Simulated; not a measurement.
BeI2: computed property card

BeI₂:
```yaml
crystal:
  lattice:
    - [-3.04695, 5.73240, 3.01956]
    - [3.04695, -5.73240, 3.01956]
    - [3.04695, 5.73240, -3.01956]
  atoms:
    - { symbol: Be, position: [0.25000, 0.25000, 0.00000] }
    - { symbol: Be, position: [0.75000, 0.75000, 0.00000] }
    - { symbol: I, position: [0.61683, 0.28056, 0.89739] }
    - { symbol: I, position: [0.38317, 0.71944, 0.10261] }
    - { symbol: I, position: [0.88317, 0.78056, 0.66373] }
    - { symbol: I, position: [0.11683, 0.21944, 0.33627] }
```

Space group Ibam (No. 72); conventional cell a = 6.094 Å, b = 11.465 Å, c = 6.039 Å, α = 90.00°, β = 90.00°, γ = 90.00°.

Method: plane-wave PAW r²SCAN+D4. The cell and atoms are relaxed at this level. Other levels are named where they apply.

**Cell and energy**

- Volume per atom = 35.16 Å³
- Density = 4.14 g/cm³
- Formation energy from the elements (no fitted shifts) = -0.66 eV/atom

**Electronic structure**

Band gap: 4.32 eV (indirect)
Valence-band maximum: off the standard path, at k = (0.271, -0.271, -0.281) in fractions of the reciprocal vectors
Conduction-band minimum: on the G0–X line, 59 % of the way from G0 (k = 0.422, 0.427, -0.427 in fractions of the reciprocal vectors) (2 equivalent valleys)
Smallest direct gap on the standard path: 4.63 eV
Electron effective mass: 0.68, 0.98, 1.0 mₑ (principal values)
Hole effective mass: 1.2, 1.8, 7.1 mₑ (principal values)

**Charges**

- Bader charges: Be +1.62, I -0.81 e

Measured values beside these (the calculation is for a static lattice, so differences also hold thermal and zero-point effects unless the basis says static lattice):

| quantity | measured | r²SCAN+D4 | basis and source |
|---|---|---|---|
| ΔH_f (eV/atom) | -0.65 | -0.66 | room temperature; 298 K; as given in McBride, Gordon, Reno, NASA TM-4513 (1993) |

The workflow started from a Materials Project entry (that database holds measured and hypothetical structures alike); the Crystallography Open Database files this formula in space group No. 72, but the cells were not matched. Its standing as an ambient phase is unchecked. The r²SCAN+D4 relaxation kept the symmetry of its start; its stability against distortions is not shown here. The references are the lowest solids computed at this level, not always the standard phases. Spin–orbit coupling is left out wherever it is not named.

Potentials: the later of the program's two PAW sets.
